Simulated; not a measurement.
# Molecular dynamics of ClH6PSi

Input:

```yaml
crystal:
  periodic: [false, false, false]
  atoms:
    - { symbol: Si, position_ang: [-0.22361, 0.08004, -0.045685] }
    - { symbol: Cl, position_ang: [0.199491, 0.495516, 2.377651] }
    - { symbol: H, position_ang: [1.039755, -0.698713, 0.054059] }
    - { symbol: H, position_ang: [-0.151044, 1.52591, -0.358082] }
    - { symbol: H, position_ang: [-0.920343, -0.591738, -1.203081] }
    - { symbol: P, position_ang: [-2.611759, -0.246518, 0.710511] }
    - { symbol: H, position_ang: [-2.526557, -1.6694, 0.738553] }
    - { symbol: H, position_ang: [-2.931007, -0.117991, 2.099755] }
    - { symbol: H, position_ang: [-1.164423, -0.089205, 1.558319] }
basis:
  gaussian: { orbitals: def2-SVP }
hamiltonian:
  xc: pbe0
  dispersion: d4
md:
  timestep: 0.5
  n_steps: 200
  ensemble: nve
  temperature: 100.0
  initial_velocities: maxwell_boltzmann
  seed: 2098
```

Launched with:

```bash
$ dft run input.yaml --threads 2 --pin off --max-ram 3072MiB --backend cpu --events-out ev --progress --plain --runs-dir out
```

It starts at the highest image of a converged band. Of that band: The profile has 2 maxima (images 3, 6) with wells between them (image 5): this band takes more than one step, which may be the mechanism or a detour left from its start path. A structure lower than the first end lies on the path between it and the top, so the climb from that side starts below the end, which may itself be a saddle point or a shallow side well. Neighbouring images differ by up to 2.1 eV, so the band resolves the path poorly. A vibrational analysis at the climbing image gives one clearly imaginary mode, 912i cm⁻¹: a first-order saddle point.

Output, in part (step lines, the closing report, with atoms numbered from 0):

```
md step     0: t =     0.00 fs  T =   100.0 K  F+E_penalty+E_count = -29764.52245396 eV  E_kin = 0.090482 eV  conserved = -29764.43197196 eV  (23 SCF iters)
md step     1: t =     0.50 fs  T =    99.2 K  F+E_penalty+E_count = -29764.52169644 eV  E_kin = 0.089730 eV  conserved = -29764.43196689 eV  (23 SCF iters)
md step     2: t =     1.00 fs  T =    96.9 K  F+E_penalty+E_count = -29764.51960251 eV  E_kin = 0.087651 eV  conserved = -29764.43195169 eV  (23 SCF iters)
md step     3: t =     1.50 fs  T =    93.4 K  F+E_penalty+E_count = -29764.51641342 eV  E_kin = 0.084484 eV  conserved = -29764.43192902 eV  (23 SCF iters)
md step     4: t =     2.00 fs  T =    89.1 K  F+E_penalty+E_count = -29764.51249058 eV  E_kin = 0.080588 eV  conserved = -29764.43190212 eV  (22 SCF iters)
md step     5: t =     2.50 fs  T =    84.4 K  F+E_penalty+E_count = -29764.50825850 eV  E_kin = 0.076383 eV  conserved = -29764.43187558 eV  (22 SCF iters)
md step     6: t =     3.00 fs  T =    79.9 K  F+E_penalty+E_count = -29764.50413667 eV  E_kin = 0.072283 eV  conserved = -29764.43185329 eV  (22 SCF iters)
md step     7: t =     3.50 fs  T =    75.9 K  F+E_penalty+E_count = -29764.50047705 eV  E_kin = 0.068639 eV  conserved = -29764.43183824 eV  (22 SCF iters)
[... lines left out ...]
Total energy: -29766.68347548 eV, -1093.9054411410 hartree
Atom 0 at     0.982384     0.300604     0.043452 Å, force    -0.187822    -0.961255     0.196459 eV/Å
Atom 1 at     0.344433     0.524963     2.046395 Å, force     0.070043     0.148197    -0.873880 eV/Å
Atom 2 at     1.489392     1.567355    -0.585407 Å, force    -0.176829    -0.176494     0.288188 eV/Å
Atom 3 at    -0.047753    -0.408066    -0.815448 Å, force    -0.102872     0.653145     0.323625 eV/Å
Atom 4 at     1.994990    -0.793258     0.099957 Å, force     0.363776     0.329377     0.053201 eV/Å
Atom 5 at    -3.858878    -0.550351     1.074197 Å, force     0.275694     0.708866    -0.022173 eV/Å
Atom 6 at    -2.431130    -0.662723     0.767994 Å, force    -0.796196     0.056274    -0.406530 eV/Å
Atom 7 at    -3.620089     0.783734     1.564351 Å, force    -0.162603    -0.277923     0.180079 eV/Å
Atom 8 at    -4.416576     0.027000    -0.150958 Å, force     0.716810    -0.480186     0.261032 eV/Å
Dipole moment:     0.211065     0.173484    -0.386475 e Å
```

The steps, from the saved trajectory:

```
time (fs)  T (K)  potential energy less start (eV)  conserved less start (meV/atom)
        0    100                             0.000                             0.00
        3     80                             0.018                             0.01
        6     67                             0.030                             0.01
        9     73                             0.025                             0.02
       12    134                            -0.031                             0.02
       15    252                            -0.138                             0.00
       18    345                            -0.222                             0.02
       21    497                            -0.360                             0.00
       24    660                            -0.506                             0.01
       27    885                            -0.710                             0.03
       30   1261                            -1.050                            -0.02
       33   1635                            -1.389                             0.01
       36   2044                            -1.760                            -0.06
       39   2261                            -1.955                            -0.04
       42   2350                            -2.036                            -0.05
       45   2319                            -2.008                            -0.04
       48   2208                            -1.907                             0.00
       51   2150                            -1.855                            -0.01
       54   2182                            -1.883                             0.02
       57   2419                            -2.099                            -0.04
       60   2602                            -2.264                            -0.04
       63   2635                            -2.294                            -0.03
       66   2548                            -2.216                            -0.02
       69   2408                            -2.088                             0.00
       72   2331                            -2.019                            -0.03
       75   2218                            -1.916                             0.00
       78   2145                            -1.851                            -0.03
       81   2057                            -1.770                             0.00
       84   2067                            -1.780                             0.01
       87   2204                            -1.904                            -0.02
       90   2349                            -2.035                             0.01
       93   2494                            -2.167                            -0.05
       96   2481                            -2.154                            -0.01
       99   2477                            -2.151                            -0.02
```

The run went to its last step. The conserved energy stayed within 0.064 meV per atom of its start (net change -0.027 meV per atom), so the integration is sound. The kinetic energy rose, since the run started high on the potential surface and went downhill. It ends in pieces (ClH3Si + H3P), so much of that is their flight and rotation, not heat. A run of 0.1 ps of so small a system gives no equilibrium averages. The orbitals stay closed-shell, which can raise the energy where a bond breaks towards radicals; this wasn't checked here.

Between its relaxed ends the band would form Si1–P6, Cl2–H9 and break Si1–Cl2, P6–H9. These pairs go: Si1–P6 2.53 → 5.02 Å, Cl2–H9 1.70 → 5.27 Å, Si1–Cl2 2.49 → 2.11 Å, P6–H9 1.68 → 1.46 Å. In the last frame they stand as before the step (other bonds may differ from the relaxed reactants and products). It ends as ClH3Si + H3P. Pairs count as bonded within 1.25 times the sum of covalent radii (0.12 Å more for H–H).

Last frame:

```xyz
9
Properties=species:S:1:pos:R:3
Si 0.982 0.301 0.043
Cl 0.344 0.525 2.046
H 1.489 1.567 -0.585
H -0.048 -0.408 -0.815
H 1.995 -0.793 0.100
P -3.859 -0.550 1.074
H -2.431 -0.663 0.768
H -3.620 0.784 1.564
H -4.417 0.027 -0.151
```

Time of the run: 4.9 min on 2 threads of Arm Neoverse V1 (shared host), peak memory 0.17 GiB.
